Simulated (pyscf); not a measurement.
Single points on ωB97X-D3(BJ)/def2-SVP structures (PySCF, gas phase).

**Question.** Estimate by transition-state theory the rate constant of F–CH₂–C•(F)–F + hydrogen fluoride (HF) -> •H₂C–C(F)(F)–F + hydrogen fluoride (HF) (doublet surface; C–F, F–H broken, F–H, C–F formed) at 298 K, with ωB97M-D3(BJ)/def2-TZVP energies (ideal gas, 1 atm, RRHO with modes under 100 cm⁻¹ raised to 100, one conformer, R ln 2 for chiral ones without a mode under 150 cm⁻¹; no tunnelling).

**Answer.** The electronic barrier is 15.0 kcal/mol and the thermal terms add +9.1, so ΔG‡ = 24.2 kcal/mol. With k_BT/h = 6.21e+12 s⁻¹ and RT = 0.592 kcal/mol, and a volume of 4.06e-20 cm³ per molecule at 1 atm, k = 4.9e-25 cm³ molecule⁻¹ s⁻¹. Wigner's tunnelling factor for 663i cm⁻¹ would be 1.43, a small correction. A shift of 1 kcal/mol in the barrier changes k by a factor 5.4. On the reactant side the descent ends in a complex, 5.1 kcal/mol under the separated species and 22.9 kcal/mol under the saddle at ωB97X-D3(BJ)/def2-TZVP. At ωB97X-D3(BJ)/def2-TZVP the barrier from the zero used here is 17.9 kcal/mol. One saddle was located; it need not be the lowest between these sides.
